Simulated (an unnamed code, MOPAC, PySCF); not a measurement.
Pair of molecules: CH2O (SMILES C=O) (first 4 atoms) with CH2O (SMILES C=O); geometry from B3LYP-D3(BJ)/def2-TZVP.
(charge 0, multiplicity 1):
```xyz
8

C      0.4344    -0.1544    -0.1398
O     -0.1445     0.8975    -0.2220
H     -0.1003    -1.1209    -0.1396
H      1.5356    -0.2159    -0.0809
C     -0.0745     0.5848     2.8617
O      0.4922    -0.4218     2.5274
H     -0.2385     0.8242     3.9281
H     -0.4526     1.3086     2.1182
```

Monomers are frozen at their geometry in the pair; levels with a basis set take the counterpoise correction. Rows marked so take none.

Cores are frozen in the correlated methods. CBS(a, b) extrapolates the correlation energy as X⁻³ and adds the Hartree–Fock energy of set b. Rows in 3-21G, 6-31G*, STO-3G carry no dispersion term and start afresh at each structure (6-31G* with six Cartesian d functions). MP2/6-31G* freezes PySCF's default core. The state reached by PM3, PM6 isn't checked.

The values were computed with the unnamed code (Gaussian orbitals); MOPAC for PM3, PM6 (differences of heats of formation); PySCF for 3-21G rows, 6-31G* rows, STO-3G rows, the dispersion terms. Values without a source in brackets are computed.

Other levels give for the interaction energy: PBE/def2-TZVPPD -167.4; B3LYP/def2-TZVPPD -126.8; B3LYP-D3(BJ)/def2-TZVPPD -205.2; wB97M-V/def2-TZVPPD -198.5; MP2/CBS(aug-cc-pVTZ, aug-cc-pVQZ) + ΔCCSD(T)/aug-cc-pVTZ -193.1 meV.

Common cheap choices:

```tsv
level	interaction energy (meV)	less -193.1 (MP2/CBS(aug-cc-pVTZ, aug-cc-pVQZ) + ΔCCSD(T)/aug-cc-pVTZ)
PM3	75.4	268.5
PM6	-161.5	31.6
HF/STO-3G (no counterpoise)	-0.7	192.4
HF/6-31G* (no counterpoise)	-154.9	38.2
BP86/6-31G* (no counterpoise)	-173.2	19.8
B3LYP/3-21G (no counterpoise)	-314.0	-120.9
B3LYP/6-31G* (no counterpoise)	-192.1	1.0
MP2/6-31G* (no counterpoise)	-205.7	-12.7
```

The unnamed code is a first-principles code.
